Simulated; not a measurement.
Reaction: C2H6S (ethanethiol, SMILES CCS) → C2H5S (SMILES C[CH]S, doublet) + H (doublet) (the C-H bond breaks)
Each species at its own B3LYP-D3(BJ)/def2-TZVP minimum, one conformer.

Total energies in hartree. Radicals and triplets start from unrestricted determinants; spin-orbit coupling is neglected. Correlated methods leave the cores frozen. No relativity. Where a partner has so few electrons that a lower coupled-cluster level is exact, that level stands in.

```tsv
species	HF/cc-pV(T+d)Z	CCSD(T)/cc-pV(T+d)Z	HF/cc-pV(Q+d)Z	CCSD(T)/cc-pV(Q+d)Z	CCSD(T)/cc-pV(D+d)Z	CCSDT(Q)/cc-pV(D+d)Z
1: C2H6S (SMILES CCS)	-476.80680	-477.41208	-476.81570	-477.45475	-477.26037	-477.26211
2: C2H5S (SMILES S[CH]C, doublet)	-476.18286	-476.75214	-476.19185	-476.79401	-476.60614	-476.60808
3: H (doublet)	-0.49981	-0.49981	-0.49995	-0.49995	-0.49928	-0.49928
```

Work out the bond dissociation energy (enthalpy at 298 K, B3LYP-D3(BJ) rigid-rotor harmonic-oscillator terms) in kJ/mol: take Hartree-Fock from cc-pV(Q+d)Z, extrapolate the CCSD(T) correlation energy as X^-3 (X = 3, 4), and add CCSDT(Q) - CCSD(T) in cc-pV(D+d)Z. The further terms named in the bracket sum to -0.01158 hartree. 1 hartree = 2625.5 kJ/mol.


Species 1: correlation (64·(-0.63905) - 27·(-0.60528))/37 = -0.66369; step -0.00174; E1 = -476.81570 + (-0.66369) + (-0.00174) = -477.48113
Species 2: correlation (64·(-0.60216) - 27·(-0.56928))/37 = -0.62615; step -0.00194; E2 = -476.19185 + (-0.62615) + (-0.00194) = -476.81994
Species 3: correlation (64·(0.00000) - 27·(0.00000))/37 = 0.00000; step +0.00000; E3 = -0.49995 + (0.00000) + (+0.00000) = -0.49995
-1·E1 +1·E2 +1·E3 -0.01158 = 0.14966 hartree = 392.9 kJ/mol.
